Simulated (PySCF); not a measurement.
PySCF input for NO, SMILES [N]=O (connectivity only; charge and spin as stated), charge +1, multiplicity 1, M06-2X/def2-TZVPD. The structure is a stationary point at PBE-D3(BJ)/def2-TZVPD.

```python
import numpy as np
from pyscf import gto, scf, dft, lo
from pyscf.data import radii
from pyscf.prop.polarizability import rks as pol

mol = gto.M(
    atom='''
    N     0.00000000    0.00000000   -0.57055970
    O     0.00000000    0.00000000    0.49923974
    ''',
    basis='def2-TZVPD',
    charge=1,
    spin=0,
    symmetry=True,
    symmetry_subgroup='C2v',
    max_memory=1600,
    verbose=4,
)
mf = dft.RKS(mol, xc='m06-2x').density_fit(auxbasis='def2-universal-jkfit')
mf.grids.level = 4
mf.conv_tol = 1e-10
mf.max_cycle = 100
mf.kernel()
mf.analyze()

# [left out here: the lines that compute and print the populations, bond orders and multipoles]
```

Log of the run:

```
PySCF version 2.14.0

[INPUT] verbose = 4
[INPUT] num. atoms = 2
[INPUT] num. electrons = 14
[INPUT] charge = 1
[INPUT] spin (= nelec alpha-beta = 2S) = 0
[INPUT] symmetry True subgroup C2v
[INPUT] Mole.unit = angstrom
[INPUT] Symbol           X                Y                Z      unit          X                Y                Z       unit  Magmom
[INPUT]  1 N      0.000000000000   0.000000000000  -0.570559700000 AA    0.000000000000   0.000000000000  -1.078201570714 Bohr   0.0
[INPUT]  2 O      0.000000000000   0.000000000000   0.499239740000 AA    0.000000000000   0.000000000000   0.943426379099 Bohr   0.0

nuclear repulsion = 27.7004480498887
point group symmetry = Coov, use subgroup C2v
symmetry origin: [0.00000000e+00 0.00000000e+00 2.51963481e-09]
symmetry axis x: [1. 0. 0.]
symmetry axis y: [0. 1. 0.]
symmetry axis z: [0. 0. 1.]
num. orbitals of irrep A1 = 35
num. orbitals of irrep A2 = 8
num. orbitals of irrep B1 = 17
num. orbitals of irrep B2 = 17
number of shells = 27
number of NR pGTOs = 107
number of NR cGTOs = 77
basis = def2-TZVPD
ecp = {}


[settings echo left out]
init E= -130.291483135994
HOMO (A1) = -0.480025637436022  LUMO (B1) = -0.08103971323907  gap/eV = 10.85696
cycle= 1 E= -129.444341885244  delta_E= 0.847  |g|= 0.677  |ddm|= 1.27
HOMO (A1) = -1.10118897132162  LUMO (B1) = -0.540832664904252  gap/eV = 15.24807
cycle= 2 E= -129.389654616205  delta_E= 0.0547  |g|=    1  |ddm|= 0.708
HOMO (A1) = -1.03693091842597  LUMO (B1) = -0.475381607052513  gap/eV = 15.28054
cycle= 3 E= -129.540346904302  delta_E= -0.151  |g|= 0.248  |ddm|= 0.421
HOMO (A1) = -1.00445690145077  LUMO (B2) = -0.428846053561097  gap/eV = 15.66317
cycle= 4 E= -129.549230368319  delta_E= -0.00888  |g|= 0.0164  |ddm|= 0.093
HOMO (A1) = -1.00028298122049  LUMO (B1) = -0.421832572770335  gap/eV = 15.74044
cycle= 5 E= -129.549276471017  delta_E= -4.61e-05  |g|= 0.00157  |ddm|= 0.0183
HOMO (A1) = -0.999978009288107  LUMO (B2) = -0.42166431955236  gap/eV = 15.73672
cycle= 6 E= -129.549276870944  delta_E= -4e-07  |g|= 0.000257  |ddm|= 0.00117
HOMO (A1) = -1.00006103658911  LUMO (B2) = -0.421741178268154  gap/eV = 15.73688
cycle= 7 E= -129.549276882428  delta_E= -1.15e-08  |g|= 5.56e-05  |ddm|= 0.000242
HOMO (A1) = -1.00006171928636  LUMO (B2) = -0.421740431809222  gap/eV = 15.73692
cycle= 8 E= -129.549276882986  delta_E= -5.58e-10  |g|= 7.3e-06  |ddm|= 5.45e-05
HOMO (A1) = -1.00006118283048  LUMO (B2) = -0.421740105410758  gap/eV = 15.73692
cycle= 9 E= -129.549276882995  delta_E= -9.61e-12  |g|= 3.15e-07  |ddm|= 5.13e-06
HOMO (A1) = -1.00006110701161  LUMO (B2) = -0.421740067771295  gap/eV = 15.73692
Extra cycle  E= -129.549276882995  delta_E= 5.12e-13  |g|= 2.67e-07  |ddm|= 3.74e-07
converged SCF energy = -129.549276882995
**** SCF Summaries ****
Total Energy =                        -129.549276882994604
Nuclear Repulsion Energy =              27.700448049888685
One-electron Energy =                 -224.814578311729576
Two-electron Energy =                   67.564853378846294
Two-electron Coulomb Energy =           82.509569553734636
DFT Exchange-Correlation Energy =      -14.944716174888349
HOMO-LUMO gap [eV] =                    15.736917042255808
Wave-function symmetry = A1
occupancy for each irrep:     A1   A2   B1   B2
                               5    0    1    1
**** MO energy ****
MO #1 (A1 #1), energy= -20.2623525392505 occ= 2
MO #2 (A1 #2), energy= -15.3940232328996 occ= 2
MO #3 (A1 #3), energy= -1.8953019146905 occ= 2
MO #4 (A1 #4), energy= -1.19511588280935 occ= 2
MO #5 (B1 #1), energy= -1.05668954605648 occ= 2
MO #6 (B2 #1), energy= -1.05668954605648 occ= 2
MO #7 (A1 #5), energy= -1.00006110701161 occ= 2
MO #8 (B1 #2), energy= -0.421740067771295 occ= 0
MO #9 (B2 #2), energy= -0.421740067771295 occ= 0
MO #10 (A1 #6), energy= -0.16707514773281 occ= 0
MO #11 (B1 #3), energy= -0.124159973539036 occ= 0
MO #12 (B2 #3), energy= -0.124159973539036 occ= 0
MO #13 (A1 #7), energy= -0.11526240060175 occ= 0
MO #14 (A1 #8), energy= -0.0500443648703026 occ= 0
MO #15 (A1 #9), energy= 0.0305279875818911 occ= 0
MO #16 (A2 #1), energy= 0.0305279880115346 occ= 0
MO #17 (B1 #4), energy= 0.0875732298900023 occ= 0
MO #18 (B2 #4), energy= 0.0875732298899941 occ= 0
MO #19 (A1 #10), energy= 0.123520259231768 occ= 0
MO #20 (A1 #11), energy= 0.153823196605799 occ= 0
MO #21 (B1 #5), energy= 0.189231070366977 occ= 0
MO #22 (B2 #5), energy= 0.189231070366983 occ= 0
MO #23 (A1 #12), energy= 0.198599967437116 occ= 0
MO #24 (A1 #13), energy= 0.234729936426945 occ= 0
MO #25 (A2 #2), energy= 0.234729945060281 occ= 0
MO #26 (B1 #6), energy= 0.237867061389617 occ= 0
MO #27 (B2 #6), energy= 0.237867061389618 occ= 0
MO #28 (A1 #14), energy= 0.30653160738386 occ= 0
MO #29 (A1 #15), energy= 0.451761445649552 occ= 0
MO #30 (A1 #16), energy= 0.577570041963547 occ= 0
MO #31 (B1 #7), energy= 0.612560426656684 occ= 0
MO #32 (B2 #7), energy= 0.612560426656635 occ= 0
MO #33 (A2 #3), energy= 0.832015335417327 occ= 0
MO #34 (A1 #17), energy= 0.832015370793228 occ= 0
MO #35 (A1 #18), energy= 0.85081285501487 occ= 0
MO #36 (B1 #8), energy= 1.01501577414802 occ= 0
MO #37 (B2 #8), energy= 1.01501577414802 occ= 0
MO #38 (A1 #19), energy= 1.33577789345664 occ= 0
MO #39 (A1 #20), energy= 1.40734948305816 occ= 0
MO #40 (A2 #4), energy= 1.40734978852089 occ= 0
MO #41 (B1 #9), energy= 1.63602851996333 occ= 0
MO #42 (B2 #9), energy= 1.63602851996333 occ= 0
MO #43 (A1 #21), energy= 1.81624975771214 occ= 0
MO #44 (B1 #10), energy= 1.82059550373282 occ= 0
MO #45 (B2 #10), energy= 1.82059550373282 occ= 0
MO #46 (A1 #22), energy= 1.93602232016556 occ= 0
MO #47 (A1 #23), energy= 2.09550390717121 occ= 0
MO #48 (B1 #11), energy= 2.61463820663597 occ= 0
MO #49 (B2 #11), energy= 2.61463820663598 occ= 0
MO #50 (A1 #24), energy= 2.87877186657864 occ= 0
MO #51 (B1 #12), energy= 3.36500321927665 occ= 0
MO #52 (B2 #12), energy= 3.36500321927665 occ= 0
MO #53 (A1 #25), energy= 3.40660804050185 occ= 0
MO #54 (A2 #5), energy= 3.40660829939135 occ= 0
MO #55 (A1 #26), energy= 3.57384480841088 occ= 0
MO #56 (B1 #13), energy= 3.79166933045325 occ= 0
MO #57 (B2 #13), energy= 3.79166933045325 occ= 0
MO #58 (A2 #6), energy= 4.11875652479877 occ= 0
MO #59 (A1 #27), energy= 4.11876732209861 occ= 0
MO #60 (B1 #14), energy= 4.35000369366814 occ= 0
MO #61 (B2 #14), energy= 4.35000369366816 occ= 0
MO #62 (A1 #28), energy= 4.36895784862717 occ= 0
MO #63 (B1 #15), energy= 4.6609767165401 occ= 0
MO #64 (B2 #15), energy= 4.6609767165401 occ= 0
MO #65 (A1 #29), energy= 5.0370630781719 occ= 0
MO #66 (A1 #30), energy= 5.28828970928019 occ= 0
MO #67 (A2 #7), energy= 5.28829580987692 occ= 0
MO #68 (A1 #31), energy= 5.88938800501106 occ= 0
MO #69 (A2 #8), energy= 5.88940745722336 occ= 0
MO #70 (B1 #16), energy= 6.10280487956452 occ= 0
MO #71 (B2 #16), energy= 6.10280487956453 occ= 0
MO #72 (B1 #17), energy= 6.61110891376206 occ= 0
MO #73 (B2 #17), energy= 6.61110891376209 occ= 0
MO #74 (A1 #32), energy= 6.67535149919503 occ= 0
MO #75 (A1 #33), energy= 6.99124223134221 occ= 0
MO #76 (A1 #34), energy= 31.6927284412612 occ= 0
MO #77 (A1 #35), energy= 43.7584697999124 occ= 0
 ** Mulliken pop on meta-lowdin orthogonal AOs  **
 ** Mulliken pop  **
pop of  0 N 1s            1.99996
pop of  0 N 2s            1.64776
pop of  0 N 3s            0.01838
pop of  0 N 4s            0.00058
pop of  0 N 5s            0.00063
pop of  0 N 6s            0.00006
pop of  0 N 2px           0.72043
pop of  0 N 2py           0.72043
pop of  0 N 2pz           1.17577
pop of  0 N 3px           0.01336
pop of  0 N 3py           0.01336
pop of  0 N 3pz           0.01420
pop of  0 N 4px           0.00092
pop of  0 N 4py           0.00092
pop of  0 N 4pz           0.00234
pop of  0 N 3dxy          0.00000
pop of  0 N 3dyz          0.00666
pop of  0 N 3dz^2         0.01248
pop of  0 N 3dxz          0.00666
pop of  0 N 3dx2-y2       0.00000
pop of  0 N 4dxy          0.00000
pop of  0 N 4dyz          0.00041
pop of  0 N 4dz^2         0.00055
pop of  0 N 4dxz          0.00041
pop of  0 N 4dx2-y2       0.00000
pop of  0 N 5dxy          0.00000
pop of  0 N 5dyz          0.00138
pop of  0 N 5dz^2         0.00126
pop of  0 N 5dxz          0.00138
pop of  0 N 5dx2-y2       0.00000
pop of  0 N 4f-3          0.00000
pop of  0 N 4f-2          0.00000
pop of  0 N 4f-1          0.00062
pop of  0 N 4f+0          0.00180
pop of  0 N 4f+1          0.00062
pop of  0 N 4f+2          0.00000
pop of  0 N 4f+3          0.00000
pop of  1 O 1s            1.99998
pop of  1 O 2s            1.66284
pop of  1 O 3s            0.01135
pop of  1 O 4s            0.00020
pop of  1 O 5s            0.00051
pop of  1 O 6s            0.00031
pop of  1 O 2px           1.23242
pop of  1 O 2py           1.23242
pop of  1 O 2pz           1.41007
pop of  1 O 3px           0.01467
pop of  1 O 3py           0.01467
pop of  1 O 3pz           0.01452
pop of  1 O 4px           0.00034
pop of  1 O 4py           0.00034
pop of  1 O 4pz           0.00048
pop of  1 O 5px           0.00005
pop of  1 O 5py           0.00005
pop of  1 O 5pz           0.00041
pop of  1 O 3dxy          0.00000
pop of  1 O 3dyz          0.00742
pop of  1 O 3dz^2         0.01926
pop of  1 O 3dxz          0.00742
pop of  1 O 3dx2-y2       0.00000
pop of  1 O 4dxy          0.00000
pop of  1 O 4dyz          0.00000
pop of  1 O 4dz^2         0.00208
pop of  1 O 4dxz          0.00000
pop of  1 O 4dx2-y2       0.00000
pop of  1 O 5dxy          0.00000
pop of  1 O 5dyz          0.00071
pop of  1 O 5dz^2         0.00042
pop of  1 O 5dxz          0.00071
pop of  1 O 5dx2-y2       0.00000
pop of  1 O 4f-3          0.00000
pop of  1 O 4f-2          0.00000
pop of  1 O 4f-1          0.00060
pop of  1 O 4f+0          0.00180
pop of  1 O 4f+1          0.00060
pop of  1 O 4f+2          0.00000
pop of  1 O 4f+3          0.00000
 [note: PySCF takes these on meta-Lowdin orbitals]
 ** Mulliken atomic charges  **
charge of    0N =      0.63667
charge of    1O =      0.36333

WARN: System has nonzero charge 1; the dipole moment is origin-dependent.
Location of origin: [0. 0. 0.]

Dipole moment(X, Y, Z, Debye):  0.00000,  0.00000, -0.44901
Mulliken charges [0.7397 0.2603] spin [0. 0.]
lowdin charges [0.5322 0.4678] spin [0. 0.]
meta_lowdin charges [0.6367 0.3633] spin [0. 0.]
IAO charges [0.6592 0.3408] spin [0. 0.]
bond order N1-O2: Mayer 2.575, Wiberg (Lowdin) 3.922
dipole / D [ 0.     0.    -0.449] traceless quadrupole (Buckingham) / D A [[-0.3749  0.      0.    ]
 [ 0.     -0.3749  0.    ]
 [ 0.      0.      0.7499]]
ESP charges [0.5566 0.4434]
Isotropic polarizability 6.9226842557
Polarizability anisotropy 3.36077120351
```

The calculation finished and met its thresholds.

Cost: around 7 core-seconds (rough).
